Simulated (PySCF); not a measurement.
## Where the electron goes

Compound: spirohexane, C6H10.
Geometry (GFN2-xTB, Å), atoms numbered from 1 in this order:
```xyz
16
C6H10 angstrom
C      1.8115   -0.2195    0.0172
C      0.6623   -0.6002    0.9687
C     -0.3163    0.0393   -0.0034
C      0.8061    0.4294   -0.9519
C     -1.6706   -0.4666   -0.3760
C     -1.5243    0.8475    0.3388
H      2.3471   -1.0698   -0.3985
H      2.5325    0.4745    0.4427
H      0.7043   -0.1191    1.9452
H      0.5242   -1.6715    1.1113
H      0.9309    1.5038   -1.0832
H      0.7515   -0.0395   -1.9339
H     -1.9545   -0.4516   -1.4181
H     -2.0741   -1.3036    0.1746
H     -1.7092    1.7541   -0.2186
H     -1.8289    0.9017    1.3737
```

Theory: TDDFT PBE0/def2-SVPD, vertical, gas phase, core orbitals frozen in the response (PySCF).

Frontier orbitals with the atoms that hold most of them (Löwdin shares over 4%, at most four atoms; ? is withheld):

```csv
orbital,ε (eV),atoms
HOMO-3,-9.77,"C1 25%, C4 20%, C2 20%, C3 11%"
HOMO-2,-8.58,"C4 23%, C2 23%, C3 18%, C1 10%"
HOMO-1,-7.76,?
HOMO,?,"C3 26%, C6 16%, C5 16%, C4 8%"
LUMO,0.96,?
LUMO+1,1.25,"C1 16%, H7 10%, H8 10%, C6 9%"
LUMO+2,1.48,"C5 12%, C6 12%, H13 8%, H14 8%"
```

Which atoms hold the HOMO-1, and with what shares?

C5 (bonded to 2 C and 2 H) 24%; C6 (bonded to 2 C and 2 H) 24%; C3 (bonded to 4 C) 13%; C1 (bonded to 2 C and 2 H) 10%.

Which atoms hold the LUMO, and with what shares?

C2 (bonded to 2 C and 2 H) 11%; C4 (bonded to 2 C and 2 H) 11%; C1 (bonded to 2 C and 2 H) 10%; C5 (bonded to 2 C and 2 H) 9%.

What is the HOMO energy, and the HOMO–LUMO gap?

ε(HOMO) = -7.55 eV; the gap is 8.51 eV (0.3129 hartree).

How does S1 compare with the orbital gap of 8.51 eV?

S1 is at 7.38 eV (f = 0.027), 1.14 eV below the gap, made of HOMO→LUMO (97%). 

One configuration dominates each of S1, S2 and S3. Which, and how do the shares of the two leading atoms of either orbital change from the occupied to the empty one?

- S1 (7.38 eV, f 0.027), HOMO→LUMO (97%): C3 26% → at most 10%, C6 16% → at most 10%, C2 at most 8% → 11%, C4 8% → 11%
- S2 (7.59 eV, f 0.0010), HOMO-1→LUMO (91%): C5 24% → 9%, C6 24% → at most 10%, C2 at most 11% → 11%, C4 at most 11% → 11%
- S3 (7.67 eV, f 0.0032), HOMO→LUMO+1 (96%): C3 26% → at most 10%, C6 16% → 9%, C1 at most 8% → 16%, H7 at most 8% → 10%

Hardware: an Arm Neoverse N1 with one thread, no GPU (shared host). Cost: 45 s wall (with the writing of density and orbital grids), 0.81 GiB resident at most.

Without π bonds the low states may be Rydberg-like; a valence basis with one diffuse set may place them up to an eV too high.
